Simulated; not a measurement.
Born–Oppenheimer molecular dynamics of C2H3ClO (7 atoms, charge 0, multiplicity 1). It starts at the highest image of a converged band. Of that band: Neighbouring images differ by up to 1.6 eV, so the band resolves the path poorly. A vibrational analysis at the climbing image gives one clearly imaginary mode, 1263i cm⁻¹: a first-order saddle point.

All numbers below come from RKS PBE0-D4/def2-SVP.

```
ensemble                      : NVE (velocity Verlet)
time step                     : 0.5 fs
steps asked                   : 200
starting velocities drawn for : 100 K
seed                          : 5326
```

Frames 1 fs apart, positions in Å, forces in eV/Å.

Velocities at 40 fs (Å/ps):

```
Cl 1.30 -3.12 -0.76
C 3.21 -4.63 6.28
C 2.25 5.35 9.46
O -11.67 8.97 -4.70
H 76.29 -29.62 -81.17
H 11.19 -16.32 4.65
H -13.07 4.80 -9.77
```

```xyz
7
Properties=species:S:1:pos:R:3:forces:R:3 time_fs=40 energy_less_start_eV=-1.007 T=1659
Cl -2.050 0.667 0.185 0.84 -0.41 -0.76
C -0.418 0.288 -0.546 0.77 8.50 2.48
C 0.681 -0.001 0.469 -0.75 -1.73 -1.17
O 0.074 -0.866 -0.556 2.08 -4.11 0.24
H 0.269 1.291 -0.779 -2.81 -2.02 -1.73
H 0.441 -0.212 1.490 -0.31 -0.47 0.69
H 1.701 0.236 0.174 0.19 0.24 0.24
7
Properties=species:S:1:pos:R:3:forces:R:3 time_fs=41 energy_less_start_eV=-0.962 T=1590
Cl -2.049 0.664 0.184 0.89 -0.29 -0.87
C -0.415 0.287 -0.539 1.14 9.17 2.18
C 0.683 0.004 0.477 -1.18 -1.68 -1.31
O 0.064 -0.858 -0.561 2.31 -5.10 0.39
H 0.331 1.252 -0.868 -3.36 -1.91 -1.23
H 0.451 -0.230 1.498 -0.27 -0.45 0.59
H 1.690 0.242 0.166 0.48 0.25 0.25
7
Properties=species:S:1:pos:R:3:forces:R:3 time_fs=42 energy_less_start_eV=-1.082 T=1775
Cl -2.047 0.661 0.183 0.90 -0.15 -0.95
C -0.410 0.293 -0.530 1.55 8.96 1.87
C 0.684 0.007 0.485 -1.51 -1.62 -1.25
O 0.054 -0.854 -0.565 2.30 -5.51 0.55
H 0.361 1.194 -0.969 -3.65 -1.57 -0.71
H 0.458 -0.253 1.511 -0.17 -0.33 0.21
H 1.682 0.251 0.160 0.59 0.23 0.29
7
Properties=species:S:1:pos:R:3:forces:R:3 time_fs=43 energy_less_start_eV=-1.353 T=2192
Cl -2.045 0.658 0.181 0.87 -0.02 -1.01
C -0.405 0.306 -0.519 1.93 7.88 1.47
C 0.683 0.009 0.492 -1.61 -1.55 -1.17
O 0.045 -0.853 -0.569 2.07 -5.26 0.76
H 0.356 1.122 -1.076 -3.70 -1.07 -0.18
H 0.464 -0.279 1.527 -0.06 -0.14 -0.26
H 1.680 0.261 0.156 0.49 0.16 0.38
7
Properties=species:S:1:pos:R:3:forces:R:3 time_fs=44 energy_less_start_eV=-1.702 T=2730
Cl -2.043 0.654 0.180 0.83 0.10 -1.01
C -0.397 0.326 -0.508 2.10 6.09 0.99
C 0.682 0.010 0.498 -1.46 -1.43 -1.23
O 0.038 -0.854 -0.573 1.75 -4.45 1.08
H 0.317 1.040 -1.185 -3.46 -0.42 0.33
H 0.469 -0.306 1.539 0.01 0.09 -0.66
H 1.683 0.273 0.157 0.24 0.03 0.50
7
Properties=species:S:1:pos:R:3:forces:R:3 time_fs=45 energy_less_start_eV=-2.029 T=3234
Cl -2.041 0.651 0.178 0.77 0.21 -0.97
C -0.388 0.350 -0.495 1.88 3.91 0.48
C 0.679 0.009 0.503 -1.12 -1.30 -1.49
O 0.033 -0.859 -0.576 1.45 -3.31 1.48
H 0.244 0.953 -1.292 -2.94 0.30 0.75
H 0.473 -0.333 1.546 0.02 0.31 -0.86
H 1.688 0.286 0.162 -0.05 -0.12 0.61
7
Properties=species:S:1:pos:R:3:forces:R:3 time_fs=46 energy_less_start_eV=-2.248 T=3572
Cl -2.038 0.648 0.176 0.70 0.30 -0.87
C -0.378 0.378 -0.482 1.25 1.76 -0.06
C 0.676 0.008 0.507 -0.68 -1.16 -1.91
O 0.028 -0.865 -0.578 1.28 -2.06 1.93
H 0.143 0.869 -1.390 -2.23 0.94 1.09
H 0.479 -0.356 1.545 -0.04 0.47 -0.84
H 1.692 0.297 0.172 -0.28 -0.26 0.67
7
Properties=species:S:1:pos:R:3:forces:R:3 time_fs=47 energy_less_start_eV=-2.312 T=3671
Cl -2.035 0.645 0.173 0.63 0.37 -0.70
C -0.367 0.407 -0.469 0.36 -0.03 -0.76
C 0.671 0.006 0.509 -0.22 -1.03 -2.41
O 0.023 -0.873 -0.579 1.25 -0.87 2.34
H 0.021 0.794 -1.479 -1.48 1.37 1.50
H 0.483 -0.375 1.535 -0.16 0.55 -0.60
H 1.694 0.306 0.189 -0.38 -0.35 0.64
7
Properties=species:S:1:pos:R:3:forces:R:3 time_fs=48 energy_less_start_eV=-2.215 T=3521
Cl -2.032 0.642 0.171 0.55 0.42 -0.48
C -0.355 0.436 -0.457 -0.70 -1.35 -1.70
C 0.667 0.003 0.510 0.17 -0.95 -2.89
O 0.020 -0.881 -0.578 1.32 0.16 2.64
H -0.116 0.733 -1.553 -0.71 1.58 2.08
H 0.486 -0.389 1.520 -0.32 0.53 -0.19
H 1.693 0.311 0.213 -0.31 -0.40 0.53
7
Properties=species:S:1:pos:R:3:forces:R:3 time_fs=49 energy_less_start_eV=-1.978 T=3157
Cl -2.029 0.639 0.168 0.45 0.46 -0.22
C -0.344 0.464 -0.447 -1.84 -2.30 -2.67
C 0.663 -0.001 0.508 0.42 -0.92 -3.22
O 0.017 -0.890 -0.576 1.44 1.02 2.80
H -0.259 0.686 -1.607 0.12 1.67 2.68
H 0.486 -0.398 1.503 -0.49 0.47 0.27
H 1.688 0.313 0.241 -0.10 -0.39 0.36
7
Properties=species:S:1:pos:R:3:forces:R:3 time_fs=50 energy_less_start_eV=-1.665 T=2674
Cl -2.026 0.636 0.165 0.31 0.50 0.08
C -0.334 0.490 -0.438 -2.94 -2.97 -3.39
C 0.659 -0.006 0.503 0.49 -0.97 -3.30
O 0.015 -0.897 -0.572 1.58 1.69 2.80
H -0.401 0.655 -1.635 1.00 1.69 3.04
H 0.482 -0.402 1.489 -0.63 0.41 0.63
H 1.683 0.310 0.273 0.19 -0.35 0.14
7
Properties=species:S:1:pos:R:3:forces:R:3 time_fs=51 energy_less_start_eV=-1.362 T=2208
Cl -2.023 0.633 0.162 0.12 0.53 0.40
C -0.327 0.514 -0.432 -3.82 -3.41 -3.74
C 0.656 -0.012 0.496 0.44 -1.11 -3.06
O 0.014 -0.904 -0.567 1.68 2.19 2.68
H -0.533 0.640 -1.635 1.82 1.67 3.05
H 0.471 -0.402 1.481 -0.71 0.43 0.74
H 1.679 0.305 0.306 0.47 -0.29 -0.07
```

Of the whole run (100 fs, mean temperature of the second half 2282 K): The conserved energy stayed within 0.95 meV per atom of its start (net change -0.44 meV per atom), so the integration is sound. The kinetic energy rose, since the run started high on the potential surface and went downhill. A run of 0.1 ps of so small a system gives no equilibrium averages. The orbitals stay closed-shell, which can raise the energy where a bond breaks towards radicals; this wasn't checked here.

Run time: 8.3 min on 1 thread of Arm Neoverse V1, on a shared host, peak memory 0.14 GiB.
